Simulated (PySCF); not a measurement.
CS, charge +1, doublet, geometry from GFN2-xTB (a state made from the parent by changing its charge; the spin is typed, not shown lowest). Base run: PySCF with B3LYP/def2-SVP.

Here is a job for PySCF.
```python
from pyscf import gto, scf, dft

mol = gto.Mole()
mol.atom = '''
    C    -0.00000000   -0.00000000   -1.07903369
    S     0.00000000    0.00000000    0.40463763
'''
mol.basis = 'def2-svp'
mol.charge = 1
mol.spin = 1
mol.verbose = 4
mol.build()

mf = dft.UKS(mol)
mf.xc = 'b3lyp'
mf.kernel()
```

The base run was repeated with changes; each row names its change, and settings that it needs were set with it.

```
change                                                           ΔE vs base (eV)       <S^2>  SCF cycles
---------------------------------------------------------------  ---------------  ----------  ----------
base                                                                        0.00       0.787          10
charge = 3; multiplicity = 2; reference = restricted open-shell            54.39       0.750          10
charge = 0; multiplicity = 1                                              -11.35       0.000           8
charge = 1; multiplicity = 4                                          (withheld)  (withheld)          12
reference = restricted open-shell                                           0.07       0.750           9
charge = 3; multiplicity = 2                                               54.35       0.778          13
charge = 1; multiplicity = 6; reference = restricted open-shell       (withheld)       8.750           8
charge = 2; multiplicity = 3                                               21.84       2.017          11
charge = 1; multiplicity = 6                                          (withheld)  (withheld)           9
charge = 2; multiplicity = 1                                               22.89       0.000          10
charge = 2; multiplicity = 3; reference = restricted open-shell            21.89       2.000          10
```

Some entries are withheld; supply them.


- charge = 1; multiplicity = 4, ΔE vs base (eV): 4.17
- charge = 1; multiplicity = 4, <S^2>: 3.765
- charge = 1; multiplicity = 6; reference = restricted open-shell, ΔE vs base (eV): 8.44
- charge = 1; multiplicity = 6, ΔE vs base (eV): 8.39
- charge = 1; multiplicity = 6, <S^2>: 8.755

Open shells are given as the SCF converged; they aren't shown to be the lowest states, and a large step between rows can be another state.

All states are at the same geometry, so the differences are vertical. Another spin state of an ion may lie lower. Anions depend strongly on diffuse functions, and one that lies above the neutral species isn't bound at this level. A row whose <S^2> is well above S(S+1) is a mixture of spin states.
